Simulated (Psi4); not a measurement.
# C2F2 (SMILES FC#CF) at B3LYP/6-31G(d) (spherical functions)

Aim: the vertical singlet–triplet gap of C2F2 at B3LYP/6-31G* (spherical functions), from 2 runs. 

The calculation is run with Psi4 1.11.

**1. The structure to begin with**

C2F2 has 4 atoms, charge 0, and is taken as a singlet. SMILES: `FC#CF`. Geometry: relaxed at PBE0-D4/def2-TZVP.

Bond lengths: F1–C2 1.277 Å, C2–C3 1.184 Å, C3–F4 1.277 Å. Angles: F1–C2–C3 180.0°, C2–C3–F4 180.0°.

**2. Energy and gradient at B3LYP/6-31G(d) (spherical functions)**

Contents of c2f2.dat:

```
memory 1600 mb

molecule geom {
  0 1
  F     -0.136400     0.128000     1.852800
  C     -0.033700     0.030200     0.583200
  C      0.061400    -0.060400    -0.593400
  F      0.164100    -0.158200    -1.863000
  units angstrom
  symmetry c1
  no_reorient
  no_com
}

set {
  basis 6-31G*
  reference rks
  puream true
  e_convergence 1e-09
  d_convergence 1e-08
  scf_type pk
  dft_radial_points 99
  dft_spherical_points 590
}

E, wfn = gradient('b3lyp', return_wfn=True)
oeprop(wfn, 'MULLIKEN_CHARGES', 'LOWDIN_CHARGES', 'WIBERG_LOWDIN_INDICES', title='B3LYP')
```

Started as:

```console
$ psi4 -n 1 c2f2.dat c2f2.out
```

c2f2.out:

```text
[...]
  Running in c1 symmetry.
[...]
  Nuclear repulsion =   95.510996951943412
[...]
  Multiplicity = 1
[...]
  Nalpha       = 15
  Nbeta        = 15
[...]
    Number of basis functions: 56
[...]
   @RKS iter   1:  -275.64862040609842   -9.50171e-02   7.43721e-03 DIIS/ADIIS
[...]
   @RKS iter   9:  -275.73328443077708   -5.68434e-14   8.06944e-10 DIIS
[...]
    Orbital Energies [Eh]
    ---------------------
    Doubly Occupied:
       1A    -24.767514     2A    -24.767505     3A    -10.279609
       4A    -10.276915     5A     -1.290562     6A     -1.289379
       7A     -0.779879     8A     -0.635930     9A     -0.604832
      10A     -0.519828    11A     -0.519828    12A     -0.498256
      13A     -0.498256    14A     -0.275840    15A     -0.275840
[...]
  @RKS Final Energy:  -275.73328443077708
   => Energetics <=
    Nuclear Repulsion Energy =             95.5109969519434117
    One-Electron Energy =                -569.5107691436019195
    Two-Electron Energy =                 223.9259017279660497
    DFT Exchange-Correlation Energy =     -25.6594139670845962
    Empirical Dispersion Energy =           0.0000000000000000
    VV10 Nonlocal Energy =                  0.0000000000000000
    Total Energy =                       -275.7332844307770756
[...]
 Multipole Moments:
 ------------------------------------------------------------------------------------
     Multipole            Electronic (a.u.)      Nuclear  (a.u.)        Total (a.u.)
 ------------------------------------------------------------------------------------
 L = 1.  Multiply by 2.5417464519 to convert [e a0] to [Debye]
 Dipole X            :         -0.7851812            0.7851812            0.0000000
 Dipole Y            :          0.8560459           -0.8560459           -0.0000000
 Dipole Z            :          0.2891281           -0.2891281           -0.0000000
 Magnitude           :                                                    0.0000000
[...]
  -Total Gradient:
     Atom            X                  Y                   Z
    ------   -----------------  -----------------  -----------------
       1        0.001410986693    -0.001343950700    -0.017450183319
       2        0.000288094771    -0.000274117217    -0.003555577578
       3       -0.000288094772     0.000274117217     0.003555577579
       4       -0.001410986693     0.001343950700     0.017450183319
[...]
  Mulliken Charges: (a.u.)
   Center  Symbol    Alpha    Beta     Spin     Total
       1     F     4.60105  4.60105  0.00000 -0.20210
       2     C     2.89895  2.89895  0.00000  0.20210
       3     C     2.89895  2.89895  0.00000  0.20210
       4     F     4.60105  4.60105  0.00000 -0.20210
   Total alpha = 15.00000, Total beta = 15.00000, Total charge = -0.00000
  Lowdin Charges: (a.u.)
   Center  Symbol    Alpha    Beta     Spin     Total
       1     F     4.49712  4.49712  0.00000  0.00575
       2     C     3.00288  3.00288  0.00000 -0.00575
[...]
```

It took 6 s on 1 thread of Intel Xeon Platinum 8488C (Sapphire Rapids), shared host; peak memory 0.54 GiB.

**3. The triplet at the same level**

Contents of job.py:

```python
import psi4

psi4.set_memory('1600 MB')
psi4.set_num_threads(1)
psi4.core.set_output_file('output.dat', False)

mol = psi4.geometry("""
0 3
F     -0.136400     0.128000     1.852800
C     -0.033700     0.030200     0.583200
C      0.061400    -0.060400    -0.593400
F      0.164100    -0.158200    -1.863000
symmetry c1
""")

options = {'reference': 'uks', 'puream': True, 'e_convergence': 1e-09, 'd_convergence': 1e-08, 'scf_type': 'pk', 'dft_radial_points': 99, 'dft_spherical_points': 590, 'maxiter': 200}
psi4.set_options(options)

energy_value, wavefunction = psi4.gradient("b3lyp/6-31G*", molecule=mol, return_wfn=True)
psi4.oeprop(wavefunction, "QUADRUPOLE", "WIBERG_LOWDIN_INDICES", "DIPOLE", title="B3LYP")
print('gradient / Eh bohr^-1')
print(energy_value.np.round(6))
print(f'energy = {wavefunction.energy():.10f} Eh')
for k, v in sorted(psi4.core.scalar_variables().items()):
    print(f'{k:45s} {v:18.10f}')
```

Started as:

```console
$ python job.py
```

output.dat, cut to the lines that bear on the results:

```text
[...]
  Running in c1 symmetry.
[...]
  Nuclear repulsion =   95.510996951943397
[...]
  Multiplicity = 3
[...]
  Nalpha       = 16
  Nbeta        = 14
[...]
    Number of basis functions: 56
[...]
   @UKS iter   1:  -275.41074227251795    1.42861e-01   6.93374e-03 ADIIS/DIIS
[...]
   @UKS iter  11:  -275.49416950144916   -1.70530e-13   9.48638e-10 DIIS
[...]
   @S^2 Observed:                2.002598122E+00
[...]
  @UKS Final Energy:  -275.49416950144916
   => Energetics <=
    Nuclear Repulsion Energy =             95.5109969519433974
    One-Electron Energy =                -569.1665253216719975
    Two-Electron Energy =                 223.8489465293212390
    DFT Exchange-Correlation Energy =     -25.6875876610418246
    Empirical Dispersion Energy =           0.0000000000000000
    VV10 Nonlocal Energy =                  0.0000000000000000
    Total Energy =                       -275.4941695014491643
[...]
  -Total Gradient:
     Atom            X                  Y                   Z
    ------   -----------------  -----------------  -----------------
       1       -0.000003678324    -0.000001227421    -0.116653239761
       2       -0.000008278671    -0.000002844515    -0.177222783911
       3        0.000008278671     0.000002844515     0.177222783517
       4        0.000003678324     0.000001227421     0.116653240157
[...]
 Multipole Moments:
 ------------------------------------------------------------------------------------
     Multipole            Electronic (a.u.)      Nuclear  (a.u.)        Total (a.u.)
 ------------------------------------------------------------------------------------
 L = 1.  Multiply by 2.5417464519 to convert [e a0] to [Debye]
 Dipole X            :          0.0000000            0.0000000            0.0000000
 Dipole Y            :          0.0000000           -0.0000000            0.0000000
 Dipole Z            :          0.0000000           -0.0000000            0.0000000
 Magnitude           :                                                    0.0000000
 L = 2.  Multiply by 1.3450342976 to convert [e a0^2] to [Debye ang]
 Quadrupole XX       :        -15.0750967            0.0000002          -15.0750965
 Quadrupole XY       :         -0.3235266            0.0000001           -0.3235266
[...]
```

On the terminal:

```text
gradient / Eh bohr^-1
[[-4.00000e-06 -1.00000e-06 -1.16653e-01]
 [-8.00000e-06 -3.00000e-06 -1.77223e-01]
 [ 8.00000e-06  3.00000e-06  1.77223e-01]
 [ 4.00000e-06  1.00000e-06  1.16653e-01]]
energy = -275.4941695014 Eh
CURRENT ENERGY                                   -275.4941695014
CURRENT REFERENCE ENERGY                         -275.4941695014
DD SOLVATION ENERGY                                 0.0000000000
DFT FUNCTIONAL TOTAL ENERGY                      -275.4941695014
DFT TOTAL ENERGY                                 -275.4941695014
DFT VV10 ENERGY                                     0.0000000000
DFT XC ENERGY                                     -25.6875876610
GRID ELECTRONS ALPHA                               16.0000000114
GRID ELECTRONS BETA                                14.0000000118
GRID ELECTRONS TOTAL                               30.0000000232
NUCLEAR REPULSION ENERGY                           95.5109969519
ONE-ELECTRON ENERGY                              -569.1665253217
PCM POLARIZATION ENERGY                             0.0000000000
PE ENERGY                                           0.0000000000
SCF ITERATION ENERGY                             -275.4941695014
SCF ITERATIONS                                     11.0000000000
SCF TOTAL ENERGY                                 -275.4941695014
TWO-ELECTRON ENERGY                               223.8489465293
XC GRID RADIAL POINTS                              99.0000000000
XC GRID SPHERICAL POINTS                          590.0000000000
XC GRID TOTAL POINTS                           220818.0000000000
```

Run time: 9.3 s. Hardware: 1 thread of Intel Xeon Platinum 8488C (Sapphire Rapids), shared host; peak memory 0.54 GiB.

**4. Outcome**

Level: B3LYP/6-31G* (spherical functions).

| quantity | value |
| --- | --- |
| singlet: total energy | -275.73328 Eh |
| singlet: dipole moment | 0.00 D |
| singlet: HOMO energy | -7.51 eV |
| singlet: LUMO energy | 1.48 eV |
| singlet: HOMO–LUMO gap | 8.99 eV |
| singlet: largest force on an atom | 0.903 eV/Å |
| triplet: total energy | -275.49417 Eh |
| triplet: dipole moment | 0.00 D |
| triplet: HOMO energy (highest over α and β) | -1.19 eV |
| triplet: ⟨S²⟩ | 2.003 |
| triplet: largest force on an atom | 9.113 eV/Å |
| vertical energy of the triplet above the singlet | 6.507 eV |

**Reading.** At this shape the triplet lies 6.51 eV (628 kJ/mol) above the singlet. The largest force (singlet) is 0.90 eV/Å: the shape isn't a stationary point for this species at this level. Mulliken charges (singlet) run from -0.20 on F1 to +0.20 on C2.
